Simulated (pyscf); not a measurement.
Multi-bond step: H₃C–CH=OH⁺ -> H₂C=C=OH⁺ + hydrogen (H₂)

Gas phase, singlet surface, charge 1. Bonds broken: C1–H4, C1–H5, C2–H7. Bonds formed: C1–H7, H4–H5. Optimised with ωB97X-D3(BJ)/def2-SVP in PySCF.

Transition state (Å):

```xyz
8

C     -0.5970     0.7989    -0.0868
C      0.0507    -0.2381    -0.3926
O      0.3332    -1.4266    -0.7783
H     -2.7167     0.5087    -0.7596
H     -2.7729     0.2588    -0.0363
H     -0.8569     1.8061     0.2388
H      0.9214     0.4940    -0.0733
H     -0.4556    -1.9496    -1.0185
```

One imaginary mode, 517i cm⁻¹; descent along it reached the two sides named, in the forms told below.

```tsv
bond	change	reactant side (Å)	saddle	product side
C1–H4	breaks	1.107	2.243	3.3
C1–H5	breaks	1.108	2.243	3.2
C2–H7	breaks	1.103	1.182	2.060
C1–H7	forms	2.262	1.549	1.101
H4–H5	forms	1.779	0.767	0.761
```

Electronic energies relative to the reactant's minimum with O–H turned towards the methyl group (kJ/mol; the conformer with O–H turned the other way lies slightly lower at ωB97X-D3(BJ)/def2-SVP):

| level | barrier | reaction energy | reverse barrier |
|---|---|---|---|
| ωB97X-D3(BJ)/def2-TZVP | 428.3 | +280.3 | 148.0 |
| PBE/def2-TZVP | 405.0 | +260.9 | 144.1 |
| r²SCAN/def2-TZVP | 416.4 | +268.8 | 147.6 |
| B3LYP-D3(BJ)/def2-TZVP | 411.1 | +263.1 | 148.0 |
| PBE0-D3(BJ)/def2-TZVP | 426.2 | +283.1 | 143.1 |
| M06-2X/def2-TZVP | 413.8 | +266.9 | 146.8 |
| ωB97M-D3(BJ)/def2-TZVP | 417.0 | +271.0 | 146.0 |
| HF/def2-TZVP | 442.6 | +282.4 | 160.2 |

With ωB97M-D3(BJ)/def2-TZVP energies and thermal terms (ideal gas, 1 atm, RRHO with modes under 100 cm⁻¹ raised to 100, one conformer, R ln 2 for chiral ones without a mode under 150 cm⁻¹), in kJ/mol:

```csv
T (K),ΔH‡,ΔG‡,ΔH,ΔG
298,380.8,374.0,+238.0,+202.7
600,388.4,363.8,+244.0,+164.3
900,392.5,350.5,+246.2,+123.8
1200,394.1,336.2,+246.1,+83.0
```

On the reactant side the descent keeps the saddle's mirror plane and ends with the methyl group turned, one of its C–H bonds eclipsing the neighbouring C–H instead of C=O. This is not a separate stable conformer. It lies 6.5 kJ/mol over the minimum used as zero and 421.8 kJ/mol under the saddle at ωB97X-D3(BJ)/def2-TZVP. A lower saddle (+209.9 kJ/mol at ωB97M-D3(BJ)/def2-TZVP, against +417.0 kJ/mol here) is no exit to another product: descent from it reaches H₃C–CH=OH⁺ on both sides. H₂C=C=OH⁺ lies 170.1 kJ/mol over its isomer H₃C–C⁺=O (electronic energy, ωB97M-D3(BJ)/def2-TZVP). Another saddle between the same species, by other bonds, lies lower (299.4 kJ/mol against 417.0 kJ/mol at ωB97M-D3(BJ)/def2-TZVP).
